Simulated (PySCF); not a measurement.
Identify the unknown among the candidates.

All candidates are C5H10O.

| technique | computed result |
| --- | --- |
| Rotational structure | rotational constants A, B, C: 4.712, 4.538, 2.620 GHz [PBE0-D3(BJ)/def2-SVP] |
| UV, first state | lowest singlet excitation: 7.21 eV (172 nm, f = 0.008) [TDDFT CAM-B3LYP/def2-SVPD] |
| UV, strongest line | among the 10 lowest singlet transitions: S9 at 9.05 eV (137 nm, f = 0.087) [TDDFT CAM-B3LYP/def2-SVPD] |
| Dipole | 1.55 D [CAM-B3LYP/def2-SVPD] |
| 13C NMR | chemical shifts (computed TMS as zero) by class: 69.4 (2 C), 28.5 (2 C), 25.8 (1 C) ppm [GIAO PBE0/pcSseg-1] |
| Couplings | largest of the computed one-bond spin–spin couplings (means over like bonds): 13C–1H +145.3 (×4), 13C–1H +132.8 (×2), 13C–1H +132.3 (×4), 13C–13C +36.8 (×2), 13C–13C +34.4 (×2), 17O–13C +23.7 (×2) Hz [B3LYP/pcJ-1, spin–dipole term left out] |
| 1H NMR | chemical shifts (computed TMS as zero) by class: 3.49 (4 H), 1.45 (2 H), 1.31 (4 H) ppm [GIAO PBE0/pcSseg-1] |
| NMR, other nuclei | isotropic shieldings of nuclei other than C and H, by class: 286 (1 O) ppm [GIAO PBE0/pcSseg-1] |

The electronic properties come from PySCF, for the isolated species, density fitting. Levels stand in brackets. Isolated species at its PBE0-D3(BJ)/def2-SVP geometry (one conformer only). NMR values are class means; diastereotopic atoms form classes of their own.

**Question.** Which candidate is it?
A. `CCCCC=O`
B. `OCC1CCC1`
C. `C1CCOCC1`
D. `C=COC(C)C`

**Answer.** C. It is `C1CCOCC1`. Numbering: `[CH2:1]1[CH2:2][CH2:3][O:4][CH2:5][CH2:6]1`. Its formula, C5H10O, gives 1 degree of unsaturation: 1 ring and 0 π bonds in the structure found. 5 carbons fall into 3 classes; from least to most shielded: ring sp3 carbon bound to oxygen [C3/C5] (69.4 ppm, 2 C), ring CH2 carbon [C2/C6] (28.5 ppm, 2 C), ring CH2 carbon [C1] (25.8 ppm). Hydrogen classes from least to most shielded: 4 H on 2 like atoms (sp3 carbon bound to oxygen), C3/C5 (3.49 ppm, a mean of values up to 0.7 ppm apart in this geometry), 2 H on a ring CH2 carbon, C1 (1.45 ppm), 4 H on 2 ring CH2 carbons, C2/C6 (1.31 ppm). The other shieldings belong to: 286 ppm, cyclic ether oxygen [O4]. The couplings run between: +145.3 Hz, sp3 carbon bound to oxygen [C3] and its hydrogen (with 3 like pairs); +132.8 Hz, ring CH2 carbon [C1] and its hydrogen (with 1 like pair); +132.3 Hz, ring CH2 carbon [C2] and its hydrogen (with 3 like pairs); +36.8 Hz, ring CH2 carbon [C2] and sp3 carbon bound to oxygen [C3] (with 1 like pair); +34.4 Hz, ring CH2 carbon [C1] and ring CH2 carbon [C2] (with 1 like pair); +23.7 Hz, cyclic ether oxygen [O4] and sp3 carbon bound to oxygen [C3] (with 1 like pair). The optimised geometry has point group Cs and is an asymmetric top.

The others, at the same levels:
- `C=COC(C)C` fails: its computed lowest singlet excitation is 6.49 eV (191 nm, f = 0.032) (against 7.21 eV), strongest line among the 10 lowest singlet transitions is S2 at 6.82 eV (182 nm, f = 0.131) (against S9 at 9.05 eV) and rotational constant A is 6.315 GHz (against 4.712 GHz).
- `OCC1CCC1` fails: it has 4 carbon classes against 3; its computed 13C shifts are 71.9 (1 C), 39.0 (1 C), 26.4 (2 C), 20.0 (1 C) ppm, 1H shifts are 3.43 (2 H), 2.35 (1 H), 1.88 (1 H), 1.83 (2 H), 1.66 (1 H), 1.35 (2 H), 0.02 (1 H) ppm and lowest singlet excitation is 7.04 eV (176 nm, f = 0.006) (against 7.21 eV).
- `CCCCC=O` fails: its computed lowest singlet excitation is 4.38 eV (283 nm, f = 0.000) (against 7.21 eV), rotational constant A is 10.370 GHz (against 4.712 GHz) and smallest rotational constant is 1.334 GHz (against 2.620 GHz).

Each candidate is one conformer, not necessarily the lowest. Dipoles, sizes and rotational constants follow the conformer. The torsions of the flexible species, by atom-mapped SMILES:
- `[CH2:1]=[CH:2][O:3][CH:4]([CH3:5])[CH3:6]`: C1–C2–O3–C4 1°, C2–O3–C4–C5 -158°
- `[OH:1][CH2:2][CH:3]1[CH2:4][CH2:5][CH2:6]1`: O1–C2–C3–C4 68°, H–O1–C2–C3 -58°
- `[CH3:1][CH2:2][CH2:3][CH2:4][CH:5]=[O:6]`: C1–C2–C3–C4 180°, C2–C3–C4–C5 -178°, C3–C4–C5–O6 1°

Wall time of the runs with 16 atoms in the input: PBE0/pcSseg-1 NMR shielding (2 runs), 11 to 15 s each; PBE0-D3(BJ)/def2-SVP geometry optimisation (3 runs), 32 to 47 s each; B3LYP/pcJ-1 indirect spin-spin coupling, 46 s; TDDFT CAM-B3LYP/def2-SVPD (4 runs), 46 s to 2.7 min each. They ran on one thread of Intel Xeon 6975P-C (where recorded). The times give a sense of scale, and aren't a controlled comparison. Some hosts were shared, so the times are rough.
